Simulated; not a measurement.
Cost and result for the atomization energy of `C[C@H]1C[C@@H]1C` (15 atoms, 15 bonds).

Z-matrix (Å, degrees):
```
C
C 1 1.501
H 1 1.093 2 110.7
H 1 1.094 2 111.4 3 -119.8
H 1 1.094 2 111.5 3 119.7
C 2 1.501 1 120.2 3 -35.8
C 2 1.497 1 120.7 3 35.1
H 2 1.087 1 114.8 3 179.8
H 6 1.084 2 118.4 1 -142.5
H 6 1.084 2 117.6 1 1.8
C 7 1.501 2 120.7 1 141.2
H 7 1.087 2 114.9 1 -3.4
H 11 1.094 7 111.4 2 -84.6
H 11 1.094 7 111.5 2 154.8
H 11 1.093 7 110.7 2 35.1
```

The species carries charge 0 and has multiplicity 1. Geometry: relaxed with PBE0-D4/def2-TZVP. Program: an electronic-structure code. All runs use 4 threads of an Arm Neoverse N1 on a shared host. Times are those of one run each, without the atoms' runs, and a repeat can differ threefold. Electronic energies, without spin–orbit coupling; frozen cores. CCSD(T)/CBS adds CCSD(T) − MP2 in def2-TZVPP to the MP2 limit, and its time is that of the two runs behind it. T1 = 0.008. B3LYP takes the VWN-RPA correlation (the form of Gaussian; ORCA's B3LYP/G).

CCSD(T)/CBS is a level of theory with its own doubt, some kJ/mol a heavy atom from the limit and from the frozen cores, so smaller differences don't rank the functionals.

```
                             level  functions  wall time
   PBE-D4/def2-TZVPP (with forces)        295        5 s
                PBE0-D4/def2-TZVPP        295      5.5 s
r2SCAN-D4/def2-TZVPP (with forces)        295        9 s
 B3LYP-D4/def2-TZVPP (with forces)        295        9 s
                 B2PLYP/def2-TZVPP        295       11 s
                ωB97X-V/def2-TZVPP        295       14 s
  ωB97M-V/def2-TZVPP (with forces)        295       21 s
                    MP2/def2-QZVPP        585       56 s
                CCSD(T)/def2-TZVPP        295     20 min
                 CCSD(T)/CBS(def2)          –     21 min
```

Task: What atomization energy does each give, and how far from CCSD(T)/CBS? (Best estimate.)

Result: The calculation gave: 
```csv
level,atomization (kcal/mol),difference from CCSD(T)/CBS,per bond
PBE-D4/def2-TZVPP (with forces),1475.1,31.0,2.1
PBE0-D4/def2-TZVPP,1459.9,15.8,1.0
r2SCAN-D4/def2-TZVPP (with forces),1450.3,6.2,0.4
B3LYP-D4/def2-TZVPP (with forces),1446.5,2.4,0.2
B2PLYP/def2-TZVPP,1433.0,-11.1,-0.7
ωB97X-V/def2-TZVPP,1448.8,4.7,0.3
ωB97M-V/def2-TZVPP (with forces),1450.1,6.0,0.4
MP2/def2-QZVPP,1447.8,3.7,0.2
CCSD(T)/def2-TZVPP,1415.0,-29.1,-1.9
CCSD(T)/CBS(def2),1444.1,0.0,0.0
```

The D4 term adds +9.8 kcal/mol with B3LYP and +5.2 kcal/mol with PBE0; it sums over pairs of atoms, weighted by their polarisabilities, and B3LYP, whose exchange is more repulsive, gets the larger term. In def2-TZVPP, CCSD(T) changes the Hartree–Fock value by +319.8 kcal/mol (the triples alone add +17.0 kcal/mol) and MP2 changes it by +335.6 kcal/mol; breaking electron pairs costs correlation energy, which Hartree–Fock lacks. From PBE to PBE0 (25 % exact exchange), in def2-TZVPP and without D4, the atomization energy moves by −14.2 kcal/mol: exact exchange takes away binding that semilocal exchange gives to molecules.
